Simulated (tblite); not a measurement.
Here is a computed GFN2-xTB geometry (Å):
```
atom  x, y, z in Å
C1    -1.4385    0.4621    0.1857
C2    -0.5028   -0.7326    0.0548
C3     0.8170   -0.3578   -0.6298
N4     1.6053    0.4746    0.2929
O5     2.2510   -0.1013    1.1347
O6     1.5287    1.6728    0.1687
H7    -2.3345    0.1771    0.7305
H8    -1.7342    0.8250   -0.7960
H9    -0.9603    1.2792    0.7204
H10   -0.9838   -1.5128   -0.5371
H11   -0.2799   -1.1492    1.0395
H12    0.6294    0.2191   -1.5366
H13    1.3983   -1.2556   -0.8455
```

Neutral, closed shell.

(1) Which heavy atoms are bonded, and with what formal order?

(2) Write the SMILES.

(3) What is the point group of this geometry?

(4) Describe the place of each heavy atom.

(5) What is the arrangement about N4?

(6) What is the arrangement about C1?

Answers

(1) C1–C2 1.52 Å (single); C2–C3 1.53 Å (single); C3–N4 1.47 Å (single); N4–O5 1.21 Å (double); N4–O6 1.21 Å (single). Bonds to hydrogen (Å): C1–H7 1.09; C1–H8 1.09; C1–H9 1.09; C2–H10 1.09; C2–H11 1.09; C3–H12 1.09; C3–H13 1.09. The orders are those of one drawing; other resonance forms can be drawn.

(2) `CCC[N+](=O)[O-]`, C3H7NO2.

(3) C1 (no symmetry element, even within 0.4 Å).

(4) C1: methyl carbon; C2: chain CH2 carbon; C3: sp3 carbon bound to nitrogen; N4: nitro nitrogen; O5/O6: nitro oxygen.

(5) It has 3 neighbours (C3, O5, O6) and is planar (angles 125.4°, 117.6° and 117.0°, sum 360.0°, 0.01 Å off the plane of its three neighbours).

(6) It has 4 neighbours (C2, H7, H8, H9) and is tetrahedral (angles from 108.2° to 111.2°).
